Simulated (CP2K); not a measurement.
# C3H9N (propylamine): AM1

What is the energy change on altering one bond length of C3H9N (propylamine) at AM1? 

Program for the calculation: CP2K 2026.2.

2 further runs of the same task are left out: 2 set aside as unsound or not needed.

### 1 The molecule

C3H9N: 13 atoms, total charge 0, spin state singlet. SMILES: `CCCN`. The shape is that of a PBE0-D4/def2-TZVP optimisation. This is one conformer, not always the lowest.

Bond lengths: C1–C2 1.519 Å, C2–C3 1.526 Å, C3–N4 1.453 Å, C1–H5 1.092 Å, C1–H6 1.094 Å, C1–H7 1.093 Å, C2–H8 1.097 Å, C2–H9 1.096 Å, C3–H10 1.096 Å, C3–H11 1.095 Å, N4–H12 1.013 Å, N4–H13 1.012 Å. Some angles: C1–C2–C3 113.6°, C2–C3–N4 116.6°, C1–C2–H8 109.8°, C1–C2–H9 109.6°, C3–C2–H8 108.9°, C3–C2–H9 108.5°, C2–C1–H5 111.5°, C2–C1–H6 111.0°, C2–C1–H7 111.6°, C2–C3–H10 109.2°.

### 2 The energy at AM1

molecule.inp reads:

```
&GLOBAL
    PROJECT_NAME molecule
    RUN_TYPE ENERGY
    PRINT_LEVEL MEDIUM
&END GLOBAL

&FORCE_EVAL
    METHOD QS
    &DFT
        ! Quickstep
        &QS
            METHOD AM1
            EPS_DEFAULT 1.0E-10
            &SE
                &COULOMB
                    CUTOFF [angstrom] 50
                    RC_RANGE [angstrom] 0
                &END COULOMB
                &EXCHANGE
                    CUTOFF [angstrom] 50
                    RC_RANGE [angstrom] 0
                &END EXCHANGE
            &END SE
        &END QS
        ! no periodic images
        &POISSON
            PERIODIC NONE
            POISSON_SOLVER ANALYTIC
        &END POISSON
        &SCF
            SCF_GUESS ATOMIC
            EPS_SCF 1.0E-06
            MAX_SCF 150
            ADDED_MOS 4
            &DIAGONALIZATION
                ALGORITHM STANDARD
            &END DIAGONALIZATION
            &MIXING
                METHOD DIRECT_P_MIXING
                ALPHA 0.4
            &END MIXING
        &END SCF
        ! extra output
        &PRINT
            &MOMENTS
                PERIODIC F
                REFERENCE COM
                MAX_MOMENT 1
            &END MOMENTS
            &MO ON
                ENERGIES T
                OCCUPATION_NUMBERS T
                NDIGITS 6
                &EACH
                    QS_SCF 0
                &END EACH
                ADD_LAST NUMERIC
            &END MO
            &HIRSHFELD OFF
            &END HIRSHFELD
        &END PRINT
    &END DFT
    ! structure
    &SUBSYS
        ! vacuum box
        &CELL
            ABC 16.2 15.2 15.3
            PERIODIC NONE
        &END CELL
        &COORD
            C     -1.377900     0.221800     0.509700
            C     -0.298300    -0.788700     0.163000
            C      1.099100    -0.182300     0.067600
            N      1.304000     0.822500    -0.961500
            H     -2.359000    -0.251500     0.588100
            H     -1.167200     0.709300     1.466500
            H     -1.456900     1.003200    -0.251000
            H     -0.539700    -1.277600    -0.788900
            H     -0.282600    -1.582700     0.918600
            H      1.361700     0.270300     1.030600
            H      1.826800    -0.983100    -0.098000
            H      1.066200     0.451400    -1.873800
            H      0.709100     1.626300    -0.805800
        &END COORD
        &TOPOLOGY
            &CENTER_COORDINATES
            &END CENTER_COORDINATES
        &END TOPOLOGY
    &END SUBSYS
&END FORCE_EVAL
```

On the command line:

```
$ OMP_NUM_THREADS=1 cp2k.psmp molecule.inp > molecule.out
```

Log:

```text
CP2K| version string:                                       CP2K version 2026.2
[...]
 GLOBAL| Method name                                                        CP2K
[...]
 GLOBAL| Run type                                                         ENERGY
[...]
                             - Atoms:                                         13
[...]
                             - Spherical basis functions:                     25
[...]
 Number of electrons:                                                         26
[...]
     1 P_Mix/Diag. 0.40E+00    0.0     0.75992473       -18.2355009911 -1.82E+01
[...]
    17 DIIS/Diag.  0.91E-07    0.0     0.00000013       -26.3027322300 -1.68E-12
  *** SCF run converged in    17 steps ***
  Core-core repulsion energy [eV]:                           1844.21402591420815
  Core Hamiltonian energy [eV]:                             -1102.21821443184604
  Two-electron integral energy [eV]:                        -2915.45910934078574
  Electronic energy [eV]:                                   -2559.94776910223891
  Total energy [eV]:                                         -715.73374318803087
  Atomic reference energy [eV]:                               714.88879237048127
  Heat of formation [kcal/mol]:                               -19.48503028750025
[...]
 SE_DIPOLE| Moment [Debye]          1.53282235       0.50313961      -0.07235561
 SE_DIPOLE| Derivative [a.u.]       0.00000000       0.00000000       0.00000000
 ENERGY| Total FORCE_EVAL ( QS ) energy [hartree]            -26.302732230047255
[...]
```

It took 0.26 s on 1 thread of Arm Neoverse V1, shared host.

### 3 The distorted shape

molecule.inp reads:

```
&GLOBAL
 PROJECT molecule
 RUN_TYPE ENERGY
 PRINT_LEVEL MEDIUM
&END GLOBAL
&FORCE_EVAL
 METHOD QUICKSTEP
 &DFT
  &QS
   METHOD AM1
   EPS_DEFAULT 1.0E-10
   &SE
    &COULOMB
     CUTOFF [angstrom] 50
     RC_RANGE [angstrom] 0
    &END COULOMB
    &EXCHANGE
     CUTOFF [angstrom] 50
     RC_RANGE [angstrom] 0
    &END EXCHANGE
   &END SE
  &END QS
  &POISSON
   PERIODIC NONE
   POISSON_SOLVER ANALYTIC
  &END POISSON
  &SCF
   SCF_GUESS ATOMIC
   EPS_SCF 1.0E-06
   MAX_SCF 150
   ADDED_MOS 4
   &DIAGONALIZATION
    ALGORITHM STANDARD
   &END DIAGONALIZATION
   &MIXING
    METHOD DIRECT_P_MIXING
    ALPHA 0.4
   &END MIXING
  &END SCF
  &PRINT
   &MOMENTS
    PERIODIC F
    REFERENCE COM
    MAX_MOMENT 1
   &END MOMENTS
   &MO ON
    ENERGIES T
    OCCUPATION_NUMBERS T
    NDIGITS 6
    &EACH
     QS_SCF 0
    &END EACH
    ADD_LAST NUMERIC
   &END MO
   &HIRSHFELD OFF
   &END HIRSHFELD
  &END PRINT
 &END DFT
 &SUBSYS
  &CELL
   ABC 16.2 15.6 15.3
   PERIODIC NONE
  &END CELL
  &COORD
   C     -1.080434    -0.180121     0.431846
   C     -0.000834    -1.190621     0.085146
   C      1.396566    -0.584221    -0.010254
   N      1.601466     0.420579    -1.039354
   H     -2.061534    -0.653421     0.510246
   H     -0.869734     0.307379     1.388646
   H     -1.159434     0.601279    -0.328854
   H     -0.242234    -1.679521    -0.866754
   H      0.014866    -1.984621     0.840746
   H      1.659166    -0.131621     0.952746
   H      2.124266    -1.385021    -0.175854
   H      1.363666     0.049479    -1.951654
   H      0.709100     1.626300    -0.805800
  &END COORD
  &TOPOLOGY
   &CENTER_COORDINATES
   &END CENTER_COORDINATES
  &END TOPOLOGY
 &END SUBSYS
&END FORCE_EVAL
```

On the command line:

```
$ OMP_NUM_THREADS=1 cp2k.psmp -i molecule.inp > molecule.out 2>&1
```

Log:

```text
CP2K| version string:                                       CP2K version 2026.2
[...]
 GLOBAL| Method name                                                        CP2K
[...]
 GLOBAL| Run type                                                         ENERGY
[...]
                             - Atoms:                                         13
[...]
                             - Spherical basis functions:                     25
[...]
 Number of electrons:                                                         26
[...]
     1 P_Mix/Diag. 0.40E+00    0.0     0.76200351       -18.4007555427 -1.84E+01
[...]
    17 DIIS/Diag.  0.22E-06    0.0     0.00000049       -26.2108511504 -2.83E-12
  *** SCF run converged in    17 steps ***
  Core-core repulsion energy [eV]:                           1822.98537795176048
  Core Hamiltonian energy [eV]:                             -1096.07387908063288
  Two-electron integral energy [eV]:                        -2880.29006146549682
  Electronic energy [eV]:                                   -2536.21890981338129
  Total energy [eV]:                                         -713.23353186162058
  Atomic reference energy [eV]:                               714.88879237048127
  Heat of formation [kcal/mol]:                                38.17121716313319
[...]
 SE_DIPOLE| Moment [Debye]          1.58639551       0.46861061      -0.09993500
 SE_DIPOLE| Derivative [a.u.]       0.00000000       0.00000000       0.00000000
 ENERGY| Total FORCE_EVAL ( QS ) energy [hartree]            -26.210851150437705
[...]
```

It took 0.28 s on 1 thread of Arm Neoverse V1, shared host.

### 4 What came out

At AM1:

```
                                                          quantity           value
                                         first shape: total energy    -26.30273 Eh
                                        first shape: dipole moment          1.61 D
                                          first shape: HOMO energy        -9.90 eV
                                          first shape: LUMO energy         3.71 eV
                                        first shape: HOMO–LUMO gap        13.61 eV
                                    first shape: heat of formation  -19.5 kcal/mol
                                     distorted shape: total energy    -26.21085 Eh
                                    distorted shape: dipole moment          1.66 D
                                      distorted shape: HOMO energy        -9.64 eV
                                      distorted shape: LUMO energy         1.39 eV
                                    distorted shape: HOMO–LUMO gap        11.03 eV
                                distorted shape: heat of formation   38.2 kcal/mol
energy change with the N4–H13 bond stretched from 1.012 to 1.518 Å        2.500 eV
```

**Reading.** With the N4–H13 bond stretched from 1.012 to 1.518 Å the energy rises by 2.50 eV (241 kJ/mol). The first shape isn't relaxed at this level, so the change isn't measured from a minimum.
